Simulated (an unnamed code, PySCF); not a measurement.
Molecule: (2S)-1,1-difluoropropan-2-ol, C3H6F2O, charge 0, multiplicity 1. 
Structure (B3LYP-D3(BJ)/def2-TZVP (unnamed code) minimum search):
SMILES: C[C@H](O)C(F)F
```xyz
12

C     -1.6469    -0.7578     0.6681
C     -0.4519     0.1858     0.6605
O     -0.7299     1.4068    -0.0002
C      0.7374    -0.4488    -0.0411
F      1.8169     0.3829    -0.0111
F      0.4576    -0.7090    -1.3516
H     -1.4028    -1.7026     1.1586
H     -1.9717    -0.9629    -0.3517
H     -2.4765    -0.3070     1.2162
H     -0.1199     0.3725     1.6915
H     -1.5175     1.7965     0.3925
H      1.0253    -1.3913     0.4334
```


Quantity: enthalpy of formation at 298 K (from the atomisation energy, B3LYP-D3(BJ)/def2-TZVP harmonic zero-point and thermal terms from PySCF, and the atoms' enthalpies of formation in the G2/97 table; no spin-orbit terms, and no core term in the frozen-core levels), in kJ/mol. Correlated levels leave the core frozen unless marked. UHF or UKS for open shells. No spin-orbit coupling. No relativistic terms. The coupled-cluster limit lacks core correlation, which all-electron functionals hold. Basis-set limits of correlation are two-point, X^-3; Hartree-Fock from the larger set. The bracket is a focal-point correction in the basis named.

```tsv
level	program	enthalpy of formation at 298 K (kJ/mol)
HF/STO-3G	unnamed code	259.4
HF/cc-pVTZ	unnamed code	680.2
HF/cc-pVQZ	unnamed code	674.7
PBE0-D3(BJ)/def2-TZVPD	unnamed code + dftd3	-682.7
r2SCANh-D4/def2-TZVPD	unnamed code + dftd4	-638.8
r2SCAN0-D4/def2-TZVPD	unnamed code + dftd4	-583.1
CAM-B3LYP-D3(BJ)/def2-TZVPD	unnamed code + dftd3	-687.7
wB97X/def2-TZVPD	unnamed code	-659.2
B2PLYP/def2-TZVPD	unnamed code	-602.1
MP2/6-31G	unnamed code	84.1
MP2/aug-cc-pVDZ	unnamed code	-490.3
SCS-MP2/6-31G*	unnamed code	-311.5
CCSD/6-31G	unnamed code	151.8
CCSD(T)/aug-cc-pVDZ	unnamed code	-375.8
RI-MP2/CBS(cc-pVTZ,cc-pVQZ)+[CCSD(T)-MP2]/cc-pVTZ	unnamed code	-674.8
```
